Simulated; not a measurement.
Input (revPBE/def2-TZVPD):

Input:
```yaml
crystal:
  periodic: [false, false, false]
  atoms:
    - {symbol: Sr, position_ang: [0.00000000, 0.00000000, 0.00000000]}
basis:
  gaussian:
    orbitals: def2-TZVPD
hamiltonian:
  xc: {name: revPBE}
scf: {lower_state_search: full}
```

Output:

```
Functional definition: revPBE
integrals: 0.01 GiB planned
209 factors; their error is unknown
mean field: 0.07 GiB planned
mean field evaluation 1: about -835.7277 eV, gradient 1.7e0 eV
mean field evaluation 2: about -835.7347 eV, gradient 9.1e-1 eV
mean field evaluation 4: about -835.7362 eV, gradient 1.1e-2 eV
mean field evaluation 8: about -835.7267 eV, gradient 1.7e0 eV
mean field evaluation 16: about -835.7362 eV, gradient 1.1e-2 eV
mean field evaluation 32: about -835.7371 eV, gradient 1.6e-2 eV
mean field -835.73620719 eV, -30.7127391321 hartree, gradient 7.1e-6 eV, S^2 0.000000; 3 other end points of the search recorded, 0 dependent functions left out
reference -835.73623885 eV, -30.7127402953 hartree; 5, 5 occupied and 28, 28 virtual orbitals, 209 factors
Total energy: -835.73623885 eV, -30.7127402953 hartree
```
